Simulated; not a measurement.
## Molecular dynamics of CH₆BCl

The input (input.yaml):

```yaml
crystal:
  periodic: [false, false, false]
  atoms:
    - { symbol: B, position_ang: [-0.016693, -0.256217, 0.266476] }
    - { symbol: C, position_ang: [-0.008045, 0.048387, 1.937621] }
    - { symbol: H, position_ang: [-0.941925, -0.046596, 2.499801] }
    - { symbol: H, position_ang: [0.836717, -0.300134, 2.53944] }
    - { symbol: H, position_ang: [0.149365, 1.123452, 1.763764] }
    - { symbol: H, position_ang: [1.065373, -0.168553, -0.212244] }
    - { symbol: H, position_ang: [-1.011926, 0.126296, -0.253945] }
    - { symbol: Cl, position_ang: [-0.328019, -2.443284, 0.323335] }
    - { symbol: H, position_ang: [-0.178846, -1.270151, 1.295352] }
basis:
  gaussian: { orbitals: "6-31G*" }
hamiltonian:
  xc: b3lyp
md:
  timestep: 0.5
  n_steps: 200
  ensemble: nve
  temperature: 300.0
  initial_velocities: maxwell_boltzmann
  seed: 7078
```

Command:

```bash
$ dft run input.yaml --threads 1 --pin off --max-ram 2048MiB --backend cpu --events-out ev --progress --plain --runs-dir out
```

It starts at the highest image of a converged band, a first-order saddle point between two minima.

Output, in part (one step line in 4, the closing report, with atoms numbered from 0):

```
md step     0: t =     0.00 fs  T =   300.0 K  F+E_penalty+E_count = -14332.65984426 eV  E_kin = 0.271446 eV  conserved = -14332.38839827 eV  (24 SCF iters)
md step     4: t =     2.00 fs  T =   164.7 K  F+E_penalty+E_count = -14332.53532770 eV  E_kin = 0.149068 eV  conserved = -14332.38625969 eV  (26 SCF iters)
md step     8: t =     4.00 fs  T =   156.0 K  F+E_penalty+E_count = -14332.52781858 eV  E_kin = 0.141120 eV  conserved = -14332.38669836 eV  (26 SCF iters)
md step    12: t =     6.00 fs  T =   226.8 K  F+E_penalty+E_count = -14332.59290287 eV  E_kin = 0.205183 eV  conserved = -14332.38772011 eV  (25 SCF iters)
md step    16: t =     8.00 fs  T =   156.2 K  F+E_penalty+E_count = -14332.52750524 eV  E_kin = 0.141304 eV  conserved = -14332.38620141 eV  (25 SCF iters)
md step    20: t =    10.00 fs  T =   246.9 K  F+E_penalty+E_count = -14332.61029872 eV  E_kin = 0.223394 eV  conserved = -14332.38690467 eV  (25 SCF iters)
md step    24: t =    12.00 fs  T =   353.6 K  F+E_penalty+E_count = -14332.70798585 eV  E_kin = 0.319957 eV  conserved = -14332.38802897 eV  (25 SCF iters)
md step    28: t =    14.00 fs  T =   295.5 K  F+E_penalty+E_count = -14332.65339700 eV  E_kin = 0.267350 eV  conserved = -14332.38604693 eV  (24 SCF iters)
md step    32: t =    16.00 fs  T =   445.6 K  F+E_penalty+E_count = -14332.79034964 eV  E_kin = 0.403195 eV  conserved = -14332.38715462 eV  (25 SCF iters)
md step    36: t =    18.00 fs  T =   621.6 K  F+E_penalty+E_count = -14332.95000942 eV  E_kin = 0.562420 eV  conserved = -14332.38758951 eV  (24 SCF iters)
md step    40: t =    20.00 fs  T =   693.1 K  F+E_penalty+E_count = -14333.01375930 eV  E_kin = 0.627136 eV  conserved = -14332.38662367 eV  (24 SCF iters)
md step    44: t =    22.00 fs  T =   850.0 K  F+E_penalty+E_count = -14333.15594104 eV  E_kin = 0.769091 eV  conserved = -14332.38684976 eV  (25 SCF iters)
md step    48: t =    24.00 fs  T =  1070.8 K  F+E_penalty+E_count = -14333.35596078 eV  E_kin = 0.968837 eV  conserved = -14332.38712334 eV  (25 SCF iters)
md step    52: t =    26.00 fs  T =  1268.7 K  F+E_penalty+E_count = -14333.53510387 eV  E_kin = 1.147949 eV  conserved = -14332.38715531 eV  (23 SCF iters)
md step    56: t =    28.00 fs  T =  1470.9 K  F+E_penalty+E_count = -14333.71762882 eV  E_kin = 1.330857 eV  conserved = -14332.38677224 eV  (25 SCF iters)
md step    60: t =    30.00 fs  T =  1732.9 K  F+E_penalty+E_count = -14333.95588812 eV  E_kin = 1.568000 eV  conserved = -14332.38788812 eV  (25 SCF iters)
md step    64: t =    32.00 fs  T =  1833.9 K  F+E_penalty+E_count = -14334.04686370 eV  E_kin = 1.659355 eV  conserved = -14332.38750879 eV  (24 SCF iters)
md step    68: t =    34.00 fs  T =  1854.5 K  F+E_penalty+E_count = -14334.06487260 eV  E_kin = 1.678024 eV  conserved = -14332.38684828 eV  (24 SCF iters)
md step    72: t =    36.00 fs  T =  1908.0 K  F+E_penalty+E_count = -14334.11504200 eV  E_kin = 1.726359 eV  conserved = -14332.38868261 eV  (27 SCF iters)
md step    76: t =    38.00 fs  T =  1688.9 K  F+E_penalty+E_count = -14333.91498848 eV  E_kin = 1.528171 eV  conserved = -14332.38681721 eV  (26 SCF iters)
md step    80: t =    40.00 fs  T =  1580.5 K  F+E_penalty+E_count = -14333.81632279 eV  E_kin = 1.430039 eV  conserved = -14332.38628344 eV  (28 SCF iters)
md step    84: t =    42.00 fs  T =  1727.6 K  F+E_penalty+E_count = -14333.95098105 eV  E_kin = 1.563193 eV  conserved = -14332.38778807 eV  (28 SCF iters)
md step    88: t =    44.00 fs  T =  1829.1 K  F+E_penalty+E_count = -14334.04146280 eV  E_kin = 1.654965 eV  conserved = -14332.38649762 eV  (26 SCF iters)
md step    92: t =    46.00 fs  T =  2101.3 K  F+E_penalty+E_count = -14334.28867855 eV  E_kin = 1.901329 eV  conserved = -14332.38734939 eV  (24 SCF iters)
md step    96: t =    48.00 fs  T =  2343.7 K  F+E_penalty+E_count = -14334.50916971 eV  E_kin = 2.120601 eV  conserved = -14332.38856859 eV  (24 SCF iters)
md step   100: t =    50.00 fs  T =  2295.2 K  F+E_penalty+E_count = -14334.46371510 eV  E_kin = 2.076713 eV  conserved = -14332.38700199 eV  (28 SCF iters)
md step   104: t =    52.00 fs  T =  2257.5 K  F+E_penalty+E_count = -14334.42993706 eV  E_kin = 2.042618 eV  conserved = -14332.38731938 eV  (25 SCF iters)
md step   108: t =    54.00 fs  T =  2171.3 K  F+E_penalty+E_count = -14334.35256783 eV  E_kin = 1.964604 eV  conserved = -14332.38796398 eV  (28 SCF iters)
md step   112: t =    56.00 fs  T =  1924.3 K  F+E_penalty+E_count = -14334.12765780 eV  E_kin = 1.741131 eV  conserved = -14332.38652657 eV  (29 SCF iters)
md step   116: t =    58.00 fs  T =  1784.9 K  F+E_penalty+E_count = -14334.00202174 eV  E_kin = 1.615053 eV  conserved = -14332.38696893 eV  (29 SCF iters)
md step   120: t =    60.00 fs  T =  1720.2 K  F+E_penalty+E_count = -14333.94359280 eV  E_kin = 1.556481 eV  conserved = -14332.38711222 eV  (29 SCF iters)
md step   124: t =    62.00 fs  T =  1653.5 K  F+E_penalty+E_count = -14333.88305691 eV  E_kin = 1.496105 eV  conserved = -14332.38695200 eV  (29 SCF iters)
md step   128: t =    64.00 fs  T =  1663.8 K  F+E_penalty+E_count = -14333.89186384 eV  E_kin = 1.505447 eV  conserved = -14332.38641674 eV  (30 SCF iters)
md step   132: t =    66.00 fs  T =  1827.0 K  F+E_penalty+E_count = -14334.04071631 eV  E_kin = 1.653096 eV  conserved = -14332.38762037 eV  (26 SCF iters)
md step   136: t =    68.00 fs  T =  1898.0 K  F+E_penalty+E_count = -14334.10459884 eV  E_kin = 1.717365 eV  conserved = -14332.38723399 eV  (29 SCF iters)
md step   140: t =    70.00 fs  T =  1965.8 K  F+E_penalty+E_count = -14334.16503617 eV  E_kin = 1.778676 eV  conserved = -14332.38635976 eV  (30 SCF iters)
md step   144: t =    72.00 fs  T =  2170.9 K  F+E_penalty+E_count = -14334.35238948 eV  E_kin = 1.964294 eV  conserved = -14332.38809575 eV  (28 SCF iters)
md step   148: t =    74.00 fs  T =  2205.6 K  F+E_penalty+E_count = -14334.38269954 eV  E_kin = 1.995685 eV  conserved = -14332.38701432 eV  (28 SCF iters)
md step   152: t =    76.00 fs  T =  2261.6 K  F+E_penalty+E_count = -14334.43313892 eV  E_kin = 2.046351 eV  conserved = -14332.38678753 eV  (25 SCF iters)
md step   156: t =    78.00 fs  T =  2363.9 K  F+E_penalty+E_count = -14334.52782326 eV  E_kin = 2.138905 eV  conserved = -14332.38891870 eV  (28 SCF iters)
md step   160: t =    80.00 fs  T =  2111.6 K  F+E_penalty+E_count = -14334.29771128 eV  E_kin = 1.910641 eV  conserved = -14332.38706983 eV  (28 SCF iters)
md step   164: t =    82.00 fs  T =  1877.8 K  F+E_penalty+E_count = -14334.08580108 eV  E_kin = 1.699065 eV  conserved = -14332.38673566 eV  (28 SCF iters)
md step   168: t =    84.00 fs  T =  1798.1 K  F+E_penalty+E_count = -14334.01429874 eV  E_kin = 1.626923 eV  conserved = -14332.38737596 eV  (28 SCF iters)
md step   172: t =    86.00 fs  T =  1759.4 K  F+E_penalty+E_count = -14333.97789089 eV  E_kin = 1.591909 eV  conserved = -14332.38598215 eV  (28 SCF iters)
md step   176: t =    88.00 fs  T =  2042.1 K  F+E_penalty+E_count = -14334.23483163 eV  E_kin = 1.847707 eV  conserved = -14332.38712494 eV  (28 SCF iters)
md step   180: t =    90.00 fs  T =  2349.2 K  F+E_penalty+E_count = -14334.51464710 eV  E_kin = 2.125613 eV  conserved = -14332.38903377 eV  (28 SCF iters)
md step   184: t =    92.00 fs  T =  2311.2 K  F+E_penalty+E_count = -14334.47804701 eV  E_kin = 2.091241 eV  conserved = -14332.38680591 eV  (25 SCF iters)
md step   188: t =    94.00 fs  T =  2290.9 K  F+E_penalty+E_count = -14334.46052672 eV  E_kin = 2.072841 eV  conserved = -14332.38768530 eV  (24 SCF iters)
md step   192: t =    96.00 fs  T =  2174.3 K  F+E_penalty+E_count = -14334.35483644 eV  E_kin = 1.967390 eV  conserved = -14332.38744624 eV  (24 SCF iters)
md step   196: t =    98.00 fs  T =  1979.8 K  F+E_penalty+E_count = -14334.17802212 eV  E_kin = 1.791330 eV  conserved = -14332.38669231 eV  (25 SCF iters)
md step   200: t =   100.00 fs  T =  1891.8 K  F+E_penalty+E_count = -14334.09880877 eV  E_kin = 1.711704 eV  conserved = -14332.38710448 eV  (25 SCF iters)
Total energy: -14334.09906705 eV, -526.7684247129 hartree
Atom 0 at     0.032479    -1.303372    -1.444430 Å, force     1.871396    -2.761908     2.623292 eV/Å
Atom 1 at     0.053122     1.299613     4.132652 Å, force     0.423341    -0.465960     0.065645 eV/Å
Atom 2 at    -0.349361     2.256353     4.432928 Å, force    -0.295303     0.321491     0.052000 eV/Å
Atom 3 at     0.881374     1.452654     3.433713 Å, force    -0.062314    -0.043799    -0.004734 eV/Å
Atom 4 at    -0.701163     0.654018     3.691673 Å, force    -0.274383     0.113864    -0.293089 eV/Å
Atom 5 at     1.234440    -1.085903    -1.611434 Å, force    -1.146542    -0.053379     0.246911 eV/Å
Atom 6 at    -0.871277    -0.969227    -2.024650 Å, force    -1.380107     0.733918    -0.852221 eV/Å
Atom 7 at    -0.383435    -2.650607    -0.049417 Å, force     0.654811     2.081324    -2.017701 eV/Å
Atom 8 at     0.417457     0.768412     5.011971 Å, force     0.209101     0.074447     0.179897 eV/Å
Dipole moment:     0.066158     0.272894    -0.266465 e Å
```

The run went to its last step. The conserved energy stayed within 0.3 meV per atom of its start (net change 0.14 meV per atom), so the integration is sound. The kinetic energy rose, since the run started high on the potential surface and went downhill. It ends in pieces (BClH2 + CH4), so much of that is their flight and rotation, not heat. A run of 0.1 ps of so small a system gives no equilibrium averages. The orbitals stay closed-shell, which can raise the energy where a bond breaks towards radicals; this wasn't checked here.

Between its relaxed ends the band would form B1–Cl8, C2–H9 and break B1–C2, Cl8–H9. These pairs go: B1–Cl8 2.21 → 1.98 Å, C2–H9 1.48 → 1.09 Å, B1–C2 1.70 → 6.15 Å, Cl8–H9 1.53 → 6.16 Å. In the last frame they stand as after the step (other bonds may differ from the relaxed reactants and products). It ends as BClH2 + CH4. Pairs count as bonded within 1.25 times the sum of covalent radii (0.12 Å more for H–H).

Last frame:

```xyz
9
Properties=species:S:1:pos:R:3
B 0.033 -1.303 -1.444
C 0.053 1.300 4.133
H -0.349 2.256 4.433
H 0.881 1.453 3.434
H -0.701 0.654 3.692
H 1.234 -1.086 -1.611
H -0.871 -0.969 -2.025
Cl -0.383 -2.651 -0.049
H 0.417 0.768 5.012
```

Time of the run: 8.8 min on 1 thread of Intel(R) Xeon(R) Platinum 8375C CPU @ 2.90GHz (Ice Lake) (shared host), peak memory 0.13 GiB.
